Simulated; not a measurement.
Zinc-blende AlP was calculated with r²SCAN (PAW).

Run with plane-wave cutoff 560 eV, 10×10×10 k mesh, Fermi–Dirac smearing 0.01 eV, scalar-relativistic PAW data made under PBE.

The cell is scaled about its equilibrium volume:

```tsv
V (Å³/atom)	P (GPa)	direct gap at Γ (eV)	smallest gap on the k mesh (eV)
19.320	6.35	4.482	1.808
19.731	4.02	4.286	1.851
20.142	1.91	4.094	1.890
20.553	0.01	3.908	1.927
20.965	-1.72	3.728	1.962
21.376	-3.27	3.552	1.994
21.787	-4.68	3.381	2.024
```

The fundamental gap (1.93 eV at the equilibrium volume, with added k points) lies elsewhere than Γ–Γ.
